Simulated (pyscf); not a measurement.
PH₃ + GeH₃• -> PH₂• + germane (GeH₄) (hydrogen abstraction; doublet surface; H–P broken, Ge–H formed). PySCF, gas phase, ωB97X-D3(BJ)/def2-SVP geometries. MP2 and CC: frozen core, UHF for open shells. ΔMP2 is the change of the MP2 total energy from the triple- to the quadruple-zeta basis. Rate constants from transition-state theory, CCSD(T)/def2-TZVPP + ΔMP2(QZVPP) energies (ideal gas, 1 atm, RRHO with modes under 100 cm⁻¹ raised to 100, one conformer, R ln 2 for chiral ones without a mode under 150 cm⁻¹; no tunnelling), k in cm³ molecule⁻¹ s⁻¹.

| T (K) | 1000/T | log10 k |
|---|---|---|
| 298 | 3.354 | -15.20 |
| 600 | 1.667 | -13.02 |
| 900 | 1.111 | ? |
| 1200 | 0.833 | -11.40 |

Q: Fit an Arrhenius line to the three values, give the activation energy, and predict k at 900 K.

A: Least squares gives log10 k = -10.33 − 1.48 × 1000/T, so Ea = 1.48 × ln 10 × 1.987 = 6.8 kcal/mol, against an electronic barrier of 5.8. At 900 K the line gives -11.97; the computed value is -12.03 (ΔG‡ = 26.3 kcal/mol), close to the line. This is the saddle that the search found; another between the same sides may lie lower. The angle at the transferred H is 169°. The CCSD(T) − MP2 part came from the unnamed code, without density fitting, on the same reference. The frozen core leaves the outer d or s,p core shells of the metals and heavy elements correlated in the MP2 and CC values, and def2-TZVPP describes them poorly, which can shift differences by a few kcal/mol. Elements up to Kr have no core potential and no relativistic terms here.
